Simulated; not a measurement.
**Interaction energy ladder**

The pair of CO (SMILES [C-]#[O+], atoms 1–2) and CH$_{3}$NO (SMILES NC=O, atoms 3–8), both closed shells, in one local arrangement (a lower one may exist), relaxed at PBE0-D4/def2-TZVP:

```
8
angstrom
C -0.1404 -0.3728 -2.4195
O 0.3963 0.1420 -3.2600
N -0.5033 -0.4745 0.8792
C 0.3933 0.5237 1.0081
O 0.9619 1.0660 0.0896
H -0.7317 -0.8092 -0.0437
H -0.9421 -0.8843 1.6827
H 0.5660 0.8092 2.0636
```

Computed with an electronic-structure code (basis: def2-TZVPPD, with def2-QZVPPD for the basis limit); correlated methods freeze the cores. B3LYP uses VWN-RPA correlation. Extrapolation: Hartree–Fock as exp(−7.88 √X), correlation as X^−2.97. Interaction energies count from these two fragments, frozen as in the pair, with the counterpoise correction; negative means bound.

Problem. What is the interaction energy by CCSD(T) at an estimated basis limit (MP2 extrapolated from triple and quadruple zeta, plus CCSD(T) − MP2 in triple zeta)? (To be estimated.)

Solution. The calculation gives: -9.6 kJ/mol. Hartree–Fock alone gives -1.7 kJ/mol at the basis limit. It counts from the two fragments frozen as in the pair.

The same quantity by other methods in triple zeta, and each one's difference from that estimate:
```tsv
method	E_int (kJ/mol)	difference
PBE-D4	-12.2	-2.6
revPBE-D4	-9.9	-0.3
BLYP-D4	-10.0	-0.4
r2SCAN-D4	-10.7	-1.0
B97M-V	-11.4	-1.7
PBE0-D4	-11.0	-1.4
B3LYP-D4	-10.2	-0.6
HSE06-D4	-11.0	-1.4
wB97X-V	-10.0	-0.4
wB97M-V	-9.6	0.0
B2PLYP	-6.9	2.7
HF	-1.6	8.0
MP2	-9.0	0.6
CCSD	-7.3	2.3
CCSD(T)	-8.6	1.0
```
Differences are method less estimate.

Problem. Which atoms make the shortest contact between the fragments?

Solution. C1 and H6, 2.49 Å apart.

Basis-set superposition shift (counterpoise-corrected less uncorrected): CCSD(T) 1.5; MP2 1.6; HF 0.1; PBE0-D4 0.2; wB97M-V 0.2 kJ/mol.

No T1 diagnostic of these runs exceeds 0.020.

For scale, one of the runs: CCSD(T)/def2-TZVPPD, 242 basis functions, launched by `dft run in.yaml --threads 4 --pin off --events-out ev --progress --plain --max-ram 9574MiB`. Time: 2.1 min of wall clock on 4 CPU threads of an Arm Neoverse V1; the host was shared. Peak host memory: 5.1 GiB.
